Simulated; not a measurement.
Born–Oppenheimer molecular dynamics of H$_{4}$NOSi (7 atoms, charge 0, multiplicity 2). It goes on from the last frame of an earlier run, with new velocities.

All numbers below come from an electronic-structure code, UKS PBE0-D4/def2-SVP.

```yaml
ensemble: NVE (velocity Verlet)
time_step: 0.25 fs
steps_asked: 150
starting_velocities_drawn_for: 1000 K
seed: 831826
```

First frame:

```xyz
7
Properties=species:S:1:pos:R:3
N -0.832 0.688 -0.445
Si 0.427 0.199 0.667
O 1.164 -1.162 0.047
H -0.601 1.166 -1.307
H -1.679 1.083 -0.057
H -0.280 -0.032 1.976
H 0.627 -1.724 -0.492
```

Task: What does the run give?

Result: The run went to its last step.

| Item | Value |
| --- | --- |
| steps done | 150 |
| time covered | 37.5 fs |
| mean temperature over the second half | 516 K |
| spread of the potential energy over the second half | 13.7 meV per atom |
| mean potential energy of the second half above the start | 44.7 meV per atom |

The conserved energy stayed within 0.074 meV per atom of its start (net change 0.015 meV per atom), so the integration is sound. A run of 0.037 ps of so small a system gives no equilibrium averages.

Task: What happens to the structure?

Result: The same pairs are bonded in the first frame and the last. Pairs count as bonded within 1.25 times the sum of covalent radii (0.12 Å more for H–H). The details hang on the random start.

Task: How do temperature and energy run in time?

Result: 
```csv
time (fs),T (K),potential energy less start (eV),conserved less start (meV/atom)
0,1000,0.000,0.00
1.25,906,0.061,0.04
2.5,805,0.126,0.03
3.75,692,0.199,0.03
5,557,0.287,0.05
6.25,461,0.349,0.06
7.5,426,0.371,0.04
8.75,386,0.397,0.03
10,322,0.439,0.05
11.25,285,0.462,0.04
12.5,256,0.481,0.05
13.75,290,0.459,0.06
15,406,0.384,0.04
16.25,516,0.313,0.02
17.5,566,0.281,0.04
18.75,613,0.250,0.04
20,656,0.223,0.02
21.25,648,0.228,0.05
22.5,668,0.215,0.05
23.75,734,0.172,0.02
25,729,0.175,0.01
26.25,620,0.246,0.05
27.5,532,0.303,0.04
28.75,465,0.346,0.02
30,357,0.416,0.05
31.25,307,0.448,0.06
32.5,354,0.418,0.03
33.75,377,0.402,0.02
35,340,0.427,0.07
36.25,391,0.394,0.05
37.5,492,0.329,0.02
```

Time of the run: 5.7 min on 1 thread of AMD EPYC 7R43 64-Core Processor (Zen 3) (shared host), peak memory 0.17 GiB.
